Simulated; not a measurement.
Born–Oppenheimer molecular dynamics of CH4NSi (7 atoms, charge 1, multiplicity 1). It starts from a relaxed structure.

Theory: RKS CAM-B3LYP/def2-SVP.

- ensemble: NVT, Nosé–Hoover chain
- time step: 0.5 fs
- steps asked: 300
- set temperature: 300 K
- thermostat: time constant 300 fs, chain length 5
- seed: 736325

Frames 0.5 fs apart, positions in Å, forces in eV/Å.

Velocities at 100.0 fs (Å/ps):

```
C -2.42 7.18 -2.06
Si 1.20 -1.87 0.70
N 1.44 -0.69 0.00
H 14.98 -23.40 9.54
H -15.48 -0.64 -4.22
H -17.12 0.02 -2.60
H -7.03 0.05 2.28
```

```xyz
7
Properties=species:S:1:pos:R:3:forces:R:3 time_fs=100.0 energy_less_start_eV=0.075 T=194
C -0.943 0.609 -0.400 -0.46 0.40 -0.13
Si 0.480 -0.321 0.201 1.00 -0.52 0.44
N 1.704 -1.072 0.705 -1.71 1.08 -0.71
H -1.732 -0.095 -0.678 -0.13 -0.28 -0.14
H -0.702 1.257 -1.245 0.35 -0.07 -0.44
H -1.349 1.286 0.355 0.04 0.02 0.59
H 2.388 -1.689 1.065 0.92 -0.64 0.40
7
Properties=species:S:1:pos:R:3:forces:R:3 time_fs=100.5 energy_less_start_eV=0.075 T=193
C -0.944 0.613 -0.401 -0.49 0.21 -0.03
Si 0.481 -0.322 0.201 0.92 -0.41 0.40
N 1.705 -1.072 0.705 -1.72 1.09 -0.72
H -1.725 -0.106 -0.674 -0.09 -0.19 -0.14
H -0.710 1.256 -1.248 0.37 -0.02 -0.50
H -1.357 1.286 0.354 0.06 0.00 0.57
H 2.385 -1.690 1.066 0.96 -0.68 0.42
7
Properties=species:S:1:pos:R:3:forces:R:3 time_fs=101.0 energy_less_start_eV=0.071 T=200
C -0.945 0.617 -0.402 -0.54 0.03 0.06
Si 0.482 -0.323 0.202 0.81 -0.29 0.36
N 1.705 -1.072 0.705 -1.57 0.98 -0.65
H -1.718 -0.119 -0.669 -0.05 -0.07 -0.13
H -0.716 1.256 -1.252 0.38 0.00 -0.53
H -1.365 1.286 0.355 0.09 -0.03 0.52
H 2.385 -1.692 1.069 0.87 -0.61 0.37
7
Properties=species:S:1:pos:R:3:forces:R:3 time_fs=101.5 energy_less_start_eV=0.064 T=210
C -0.947 0.620 -0.403 -0.58 -0.12 0.13
Si 0.482 -0.324 0.202 0.68 -0.15 0.30
N 1.705 -1.072 0.704 -1.29 0.74 -0.50
H -1.711 -0.132 -0.665 0.01 0.05 -0.12
H -0.722 1.255 -1.257 0.37 0.00 -0.52
H -1.373 1.286 0.357 0.13 -0.08 0.44
H 2.387 -1.696 1.072 0.68 -0.44 0.27
7
Properties=species:S:1:pos:R:3:forces:R:3 time_fs=102.0 energy_less_start_eV=0.059 T=219
C -0.948 0.624 -0.404 -0.62 -0.25 0.18
Si 0.483 -0.325 0.203 0.53 -0.01 0.23
N 1.705 -1.071 0.704 -0.91 0.43 -0.31
H -1.704 -0.144 -0.662 0.06 0.17 -0.11
H -0.726 1.255 -1.263 0.35 -0.01 -0.47
H -1.381 1.286 0.360 0.18 -0.13 0.35
H 2.391 -1.701 1.077 0.41 -0.20 0.12
7
Properties=species:S:1:pos:R:3:forces:R:3 time_fs=102.5 energy_less_start_eV=0.057 T=221
C -0.950 0.627 -0.405 -0.64 -0.35 0.20
Si 0.484 -0.326 0.203 0.36 0.15 0.16
N 1.704 -1.071 0.703 -0.48 0.08 -0.10
H -1.697 -0.156 -0.658 0.10 0.30 -0.10
H -0.730 1.254 -1.271 0.32 -0.05 -0.38
H -1.389 1.286 0.364 0.22 -0.18 0.25
H 2.395 -1.706 1.081 0.11 0.06 -0.04
7
Properties=species:S:1:pos:R:3:forces:R:3 time_fs=103.0 energy_less_start_eV=0.061 T=215
C -0.952 0.631 -0.406 -0.64 -0.43 0.20
Si 0.485 -0.327 0.204 0.19 0.30 0.08
N 1.704 -1.071 0.703 -0.07 -0.26 0.12
H -1.689 -0.168 -0.655 0.13 0.41 -0.09
H -0.733 1.254 -1.279 0.28 -0.11 -0.26
H -1.396 1.285 0.369 0.27 -0.23 0.15
H 2.400 -1.712 1.085 -0.17 0.32 -0.19
7
Properties=species:S:1:pos:R:3:forces:R:3 time_fs=103.5 energy_less_start_eV=0.070 T=201
C -0.954 0.634 -0.406 -0.60 -0.50 0.18
Si 0.486 -0.328 0.204 0.02 0.45 0.00
N 1.704 -1.071 0.703 0.31 -0.56 0.31
H -1.681 -0.178 -0.652 0.14 0.50 -0.08
H -0.736 1.253 -1.288 0.24 -0.17 -0.13
H -1.402 1.283 0.374 0.31 -0.26 0.05
H 2.404 -1.716 1.089 -0.41 0.53 -0.33
7
Properties=species:S:1:pos:R:3:forces:R:3 time_fs=104.0 energy_less_start_eV=0.082 T=184
C -0.956 0.638 -0.407 -0.54 -0.55 0.15
Si 0.487 -0.329 0.205 -0.14 0.60 -0.07
N 1.703 -1.071 0.702 0.61 -0.80 0.46
H -1.673 -0.188 -0.649 0.13 0.57 -0.09
H -0.737 1.252 -1.298 0.20 -0.22 0.02
H -1.407 1.281 0.379 0.34 -0.28 -0.04
H 2.408 -1.719 1.092 -0.59 0.69 -0.43
7
Properties=species:S:1:pos:R:3:forces:R:3 time_fs=104.5 energy_less_start_eV=0.093 T=167
C -0.958 0.641 -0.408 -0.45 -0.59 0.10
Si 0.488 -0.330 0.205 -0.29 0.73 -0.13
N 1.703 -1.070 0.702 0.82 -0.96 0.56
H -1.665 -0.195 -0.647 0.10 0.62 -0.09
H -0.739 1.250 -1.307 0.15 -0.28 0.16
H -1.412 1.278 0.384 0.36 -0.29 -0.11
H 2.410 -1.721 1.095 -0.69 0.78 -0.49
7
Properties=species:S:1:pos:R:3:forces:R:3 time_fs=105.0 energy_less_start_eV=0.102 T=153
C -0.960 0.644 -0.409 -0.34 -0.64 0.06
Si 0.489 -0.331 0.206 -0.41 0.84 -0.19
N 1.703 -1.071 0.702 0.92 -1.03 0.61
H -1.656 -0.202 -0.644 0.05 0.63 -0.11
H -0.740 1.247 -1.316 0.11 -0.31 0.29
H -1.416 1.275 0.388 0.37 -0.28 -0.17
H 2.410 -1.720 1.095 -0.70 0.79 -0.50
7
Properties=species:S:1:pos:R:3:forces:R:3 time_fs=105.5 energy_less_start_eV=0.107 T=145
C -0.963 0.647 -0.410 -0.20 -0.69 0.02
Si 0.490 -0.331 0.206 -0.51 0.94 -0.24
N 1.703 -1.071 0.702 0.93 -1.02 0.61
H -1.648 -0.207 -0.642 -0.02 0.62 -0.12
H -0.740 1.244 -1.324 0.08 -0.33 0.40
H -1.419 1.270 0.393 0.36 -0.25 -0.20
H 2.409 -1.718 1.095 -0.64 0.72 -0.46
```

Of the whole run (150 fs, mean temperature of the second half 157 K): The conserved energy stayed within 0.13 meV per atom of its start (net change 0.12 meV per atom), so the integration is sound. The mean temperature of the second half is 48 % below the set value. A run of 0.15 ps of so small a system gives no equilibrium averages. Limits of this set-up: the dipole of an ion depends on the origin.

The run took 6.2 min on 1 CPU thread of a shared host.
